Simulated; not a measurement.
A rate constant, worked out

An elementary step of CH₅ClSi, singlet (CH₅ClSi ([CH3][SiH2][Cl]) → SiHCl ([SiH][Cl]) + CH₄; Si–C, Si–H broken or loosened, C–H formed or tightened). The start structure is the reactant molecule, and the electronic barrier above it is 3.337 eV by CCSD(T) at an estimated basis limit (MP2 extrapolated from triple and quadruple zeta, plus CCSD(T) − MP2 in triple zeta). Basis: def2-TZVPP and def2-QZVPP; cores frozen in the correlated methods. Extrapolation: Hartree–Fock as exp(−7.88 √X), correlation as X^−2.97. Harmonic wavenumbers at PBE0-D4/def2-TZVP, in cm⁻¹:

Start: 166, 198, 492, 528, 678, 699, 755, 883, 910, 959, 1278, 1442, 1448, 2235, 2240, 3052, 3137, 3148.

Saddle: 1271i, 138, 203, 427, 524, 556, 655, 735, 836, 972, 1182, 1433, 1447, 2196, 2247, 3066, 3171, 3200.

Task: Work out the transition-state-theory rate constant at 500 K from these numbers alone (harmonic vibrations; rotation, path degeneracy and anharmonicity left out), and the Wigner tunnelling factor. Use 1 cm⁻¹ = 1.2398 × 10⁻⁴ eV and k_B = 8.617 × 10⁻⁵ eV/K.

Result: Zero-point energies, half the sums: start 24248/2 cm⁻¹ = 1.5032 eV; saddle, real modes only, 22988/2 cm⁻¹ = 1.4251 eV.
Barrier with zero-point energy: 3.337 + 1.4251 − 1.5032 = 3.2589 eV.
k_BT = 0.04309 eV, so the barrier is 75.64 k_BT.
Vibrational partition functions from the zero-point level, ln q = −Σ ln(1 − exp(−hν/k_BT)): start 3.029, saddle 3.273.
k = (k_BT/h) exp(ln q‡ − ln q) exp(−E0/k_BT), with log₁₀(k_BT/h in s⁻¹) = 13.02: log₁₀ k = 13.02 + (0.244 − 75.64)/2.3026 = -19.72, so k ≈ 2 × 10^(-20) s⁻¹.
Wigner factor: 1 + (hν‡/k_BT)²/24 = 1 + (3.66)²/24 = 1.56. A change of 1 kcal/mol (0.043 eV) in the barrier would change k by a factor of 2.7 at this temperature.

The T1 diagnostic stays at or below 0.013. The restricted Hartree–Fock reference is unstable towards an unrestricted one at one or more of these structures.

Losses and insertions of silylenes and their heavier kin drive the gas-phase chemistry of silicon and germanium vapour deposition.

Labels in which every atom is bracketed show which atoms are joined, not bond orders.

For scale, one of the runs: CCSD(T)/def2-TZVPP, 185 basis functions, launched by `dft run in.yaml --threads 2 --pin off --events-out ev --progress --plain --max-ram 4352MiB`. Time: 37 s of wall clock on 2 CPU threads of an Arm Neoverse V1; the host was shared. Peak host memory: 1.7 GiB.
